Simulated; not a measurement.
Input for the program: R-CCSD(T)/aug-cc-pVTZ on CHF3 (SMILES FC(F)F).

Input:
```yaml
crystal:
  periodic: [false, false, false]
  atoms:
    - {symbol: F, position_ang: [-0.17618582, 1.11912090, 2.43881783]}
    - {symbol: C, position_ang: [0.20808908, -0.05605473, 3.00360162]}
    - {symbol: F, position_ang: [-0.83178895, -0.53918166, 3.68689999]}
    - {symbol: F, position_ang: [1.20187801, 0.20666955, 3.85501103]}
    - {symbol: H, position_ang: [0.52625153, -0.74925678, 2.22632362]}
basis:
  gaussian:
    orbitals: aug-cc-pVTZ
magnetization: {spin_polarized: false}
correlation: {method: ccsd_t, electrons: outside_noble_gas}
scf: {lower_state_search: off}
```

The head of its log:

```
WARN dft: RAYON_NUM_THREADS=2 ignored (pool sized by the plan → 2); use --threads N
Functional definition: HF
these checks for a lower state are left out or cut short: stability, starts, cluster_reference, orbital_swaps, neighbouring_geometries, increment
integrals: 0.92 GiB planned
1277 factors; integrals over basis functions are off by at most 8.2e-4 eV
mean field: 0.68 GiB planned
mean field evaluation 1: about -9165.0041 eV, gradient 4.0e1 eV
mean field evaluation 2: about -9165.0868 eV, gradient 4.0e1 eV
mean field evaluation 4: about -9167.7480 eV, gradient 2.8e0 eV
mean field evaluation 8: about -9167.7811 eV, gradient 1.9e-1 eV
mean field -9167.78124778 eV, -336.9097467105 hartree, gradient 1.7e-6 eV, S^2 0.000000; 0 other end points of the search recorded, 0 dependent functions left out
4 core orbitals not correlated
reference -9167.78124778 eV, -336.9097467105 hartree; 13, 13 occupied and 190, 190 virtual orbitals, 1277 factors
```

Problem. What total energy does the run end on?

Solution. -337.8808 hartree (reference determinant -336.9097, T1 diagnostic 0.012).
